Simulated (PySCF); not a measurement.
Gas-phase reaction: Si + 2 FO → SiOF2 + O

Method: PySCF energies (xtb for GFN2) plus ideal-gas RRHO corrections (1 bar). † marks an energy on the PBE0/def2-TZVP geometry and frequencies; other levels use their own. CCSD(T) freezes the core. Open shells (unrestricted): Si (multiplicity 3), FO (multiplicity 2), O (multiplicity 3); the rest are closed-shell singlets. GFN2 has no spin-polarisation term. Spin-orbit splitting is ignored; it lowers the true energy and changes the entropy of Si, FO, O. B3LYP is the form with VWN-RPA correlation. SiOF2: computed as isolated molecules; such fragments, hydroxides, amides, oligomers or adducts are transient or little studied in the gas. CCSD(T) isn't extrapolated to the basis-set limit.

```
level               ΔH°(298 K), kJ
------------------  --------------
B3LYP/def2-TZVP†                 …
CCSD(T)/def2-SVP†                …
GFN2-xTB                     -1238
PBE/def2-TZVP†               -1192
PBE0/def2-SVP†                   …
PBE0/def2-TZVP               -1251
LDA/def2-TZVP†                   …
ωB97M-V/def2-TZVP†           -1294
```

Problem. Fill in the missing entries.

Solution. 
- B3LYP/def2-TZVP†, ΔH°(298 K), kJ: -1255
- CCSD(T)/def2-SVP†, ΔH°(298 K), kJ: -1210
- PBE0/def2-SVP†, ΔH°(298 K), kJ: -1175
- LDA/def2-TZVP†, ΔH°(298 K), kJ: -1257
